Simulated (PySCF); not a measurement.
Gas-phase reaction: BCl + Cl + NH2 = BCl2NH2

Energies from PySCF, thermal terms from the rigid-rotor harmonic-oscillator model, ideal gas at 1 bar. † marks an energy on the PBE0/def2-TZVP geometry and frequencies; other levels use their own. MP2 freezes the core. 6-31G* has spherical d functions here. Open shells (unrestricted): Cl (multiplicity 2, electronic degeneracy 6), NH2 (multiplicity 2); the rest are closed-shell singlets. Spin-orbit splitting is ignored; it lowers the true energy and changes the entropy of Cl. B3LYP is the form with VWN-RPA correlation. BCl2NH2: computed as isolated molecules; such fragments, hydroxides, amides, oligomers or adducts are transient or little studied in the gas. MP2 isn't extrapolated to the basis-set limit; its ΔH°(298 K) is -934.3 kJ in def2-SVP and -942.1 kJ in def2-TZVPP. The harmonic model lacks anharmonicity and excited electronic states, which grow with temperature; levels with a mode under 35 cm⁻¹ are left out. Internal rotation in BCl2NH2 is treated as a harmonic vibration of one conformer, which makes the entropy rough.

| level | ΔE electronic, kJ | ΔH°(298 K), kJ | ΔS°(298 K), J/K | ΔG°(2000 K), kJ |
|---|---|---|---|---|
| B3LYP/def2-TZVP† | -903 | -879 | -282 | -319 |
| HF/6-31G* | -754 | -729 | -284 | -161 |
| MP2/def2-TZVPP† | -966 | -942 | -282 | -381 |
| PBE/def2-TZVP† | -948 | -924 | -282 | -363 |
| LDA/def2-TZVP† | -1094 | -1070 | -282 | -509 |
| ωB97M-V/def2-TZVP† | -937 | -913 | -282 | -353 |
ΔH° is lowest at LDA/def2-TZVP† and highest at HF/6-31G*. No reference value is set beside these.
